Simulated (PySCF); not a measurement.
Simulated absorption spectrum

C2H3N3.
SMILES with atom numbers: `[cH:1]1[cH:2][nH:3][n:4][n:5]1` (hydrogens: H6 on C1; H7 on C2; H8 on N3)

Theory: TDDFT PBE0/def2-SVPD, vertical, gas phase, core orbitals frozen in the response (PySCF). Isolated species at its PBE0-D3(BJ)/def2-SVP geometry, gas phase.

Computed states:

| state | E (eV) | f |
| --- | --- | --- |
| S1 | 5.76 | 0.0060 |
| S2 | 6.84 | 0.090 |
| S3 | 7.06 | 0.0039 |
| S4 | 7.16 | 0.0065 |
| S5 | 7.35 | 0.027 |
| S6 | 7.46 | 0.0016 |
| S7 | 7.57 | 0.022 |
| S8 | 7.98 | 0.025 |
| S9 | 8.15 | 0.0019 |
| S10 | 8.23 | 0.0043 |

Each state is given a Gaussian of 0.25 eV full width at half maximum, with ε(max) = 2.175×10⁸ f / Δν̃ (Δν̃ the width in cm⁻¹). The width is an assumption, not a result. The curve ends short of the highest state used, and states not computed would add to its high-energy end.

Problem. What does the envelope look like, and where are its maxima?

Solution. 
(λ (nm), ε (L mol⁻¹ cm⁻¹)): (162.5, 2212), (164.8, 2983), (167.1, 3270), (169.5, 3194), (171.8, 2155), (174.2, 1639), (176.5, 2972), (178.9, 7163), (181.2, 9765), (183.5, 7001), (185.9, 2566), (188.2, 546), (190.6, 62), (192.9, 5), (195.2, 0), (197.6, 0), (199.9, 0), (202.3, 1), (204.6, 11), (206.9, 56), (209.3, 190), (211.6, 409), (214.0, 612), (216.3, 630), (218.6, 467), (221.0, 247), (223.3, 100), (225.7, 29), (228.0, 7), (230.3, 1)

Maxima: 215 nm (5.76 eV), ε about 650, made up of S1 (100%); 181 nm (6.84 eV), ε about 9800, made up of S2 (99%); 168 nm (7.37 eV), ε about 3400, made up of S5 (82%) and S7 (11%) (ε in L mol⁻¹ cm⁻¹; maxima over ε = 5, shares over 10%).

Problem. On this curve, what absorbance would a 10⁻⁴ mol/L sample give at 193 nm over a 1 cm path?

Solution. 193 nm is 6.424 eV, where ε is about 4.1 L mol⁻¹ cm⁻¹, so A = ε c l ≈ 0.00041 (Beer–Lambert, with the gas-phase spectrum and the assumed width).

Problem. What would ε be at 6.84 eV, the highest of these maxima, with half the width (0.125 eV)?

Solution. About 19400 L mol⁻¹ cm⁻¹ against 9770, a factor of about 1.99; a lone state at its own centre would give exactly 2.

Problem. Coming from long wavelengths, where does ε first pass 100 L mol⁻¹ cm⁻¹?

Solution. At about 223 nm (5.55 eV), 0.20 eV below S1.

All these states lie below the vertical ionisation energy of 10.12 eV (ΔSCF).

The TDDFT PBE0/def2-SVPD run behind this (8 atoms in its input) needed 36 s of wall time on one thread of Arm Neoverse V1, with a peak memory of 0.59 GiB. The host was shared with other jobs, which can slow a run.
